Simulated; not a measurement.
# C6H8: the cost of one run

Program: an electronic-structure code. Level of theory: the levels named in each step. These are calculated values, not measurements.

## Step 1: The structure to begin with

Bond lengths: C1–C2 1.375 Å, C2–C3 1.374 Å, C2–C4 1.489 Å, C4–C5 1.374 Å, C4–C6 1.375 Å, C1–H7 1.076 Å, C1–H8 1.075 Å, C3–H9 1.076 Å, C3–H10 1.075 Å, C5–H11 1.075 Å, C5–H12 1.076 Å, C6–H13 1.075 Å, C6–H14 1.076 Å. Angles (14 of 18 angles, heavy atoms first): C1–C2–C3 124.2°, C1–C2–C4 117.9°, C3–C2–C4 117.8°, C2–C4–C5 117.8°, C2–C4–C6 117.9°, C5–C4–C6 124.2°, C2–C1–H7 121.1°, C2–C1–H8 121.1°, C2–C3–H9 121.2°, C2–C3–H10 121.1°, C4–C5–H11 121.1°, C4–C5–H12 121.2°, C4–C6–H13 121.1°, C4–C6–H14 121.1°.

Structure file:

```xyz
14

C     1.0274    1.3853   -0.6533
C     0.7144    0.1427   -0.1540
C     1.6332   -0.8538    0.0713
C    -0.7134   -0.1446    0.1568
C    -1.0764   -0.2358    1.4789
C    -1.5842   -0.2957   -0.8969
H     2.0396    1.6423   -0.9120
H     0.2697    2.1339   -0.7959
H     2.6805   -0.6992   -0.1206
H     1.3301   -1.8142    0.4459
H    -0.3569   -0.0903    2.2636
H    -2.0902   -0.4560    1.7640
H    -1.2429   -0.2294   -1.9136
H    -2.6299   -0.4871   -0.7315
```

## Step 2: A rough first relaxation, PBE-D4/def2-SVPD

input.yaml reads:

```yaml
crystal:
  periodic: [false, false, false]
  atoms:
    - { symbol: C, position_ang: [1.02736, 1.38532, -0.6533] }
    - { symbol: C, position_ang: [0.71438, 0.14268, -0.15405] }
    - { symbol: C, position_ang: [1.63322, -0.85375, 0.07127] }
    - { symbol: C, position_ang: [-0.71338, -0.14464, 0.15684] }
    - { symbol: C, position_ang: [-1.07642, -0.23583, 1.47888] }
    - { symbol: C, position_ang: [-1.58416, -0.29574, -0.89685] }
    - { symbol: H, position_ang: [2.03957, 1.64228, -0.91202] }
    - { symbol: H, position_ang: [0.2697, 2.13386, -0.79586] }
    - { symbol: H, position_ang: [2.68054, -0.69923, -0.12056] }
    - { symbol: H, position_ang: [1.33015, -1.81422, 0.44588] }
    - { symbol: H, position_ang: [-0.35691, -0.09026, 2.26361] }
    - { symbol: H, position_ang: [-2.0902, -0.45597, 1.76405] }
    - { symbol: H, position_ang: [-1.24293, -0.22938, -1.91363] }
    - { symbol: H, position_ang: [-2.62991, -0.48709, -0.73148] }
basis:
  gaussian: { orbitals: def2-SVPD }
hamiltonian:
  xc: pbe
  dispersion: d4
relax:
  f_tol: 0.03
  max_steps: 200
```

Started as:

```sh
dft run input.yaml --threads 8 --pin off --max-ram 22528MiB --backend cpu --events-out ev --progress --plain --runs-dir out
```

**Question.** How long does this run take on 8 threads of Oxide Virtual Turin-like (Zen 5), shared host, and how much memory does it need?

About 18 s, with a peak of 0.26 GiB.
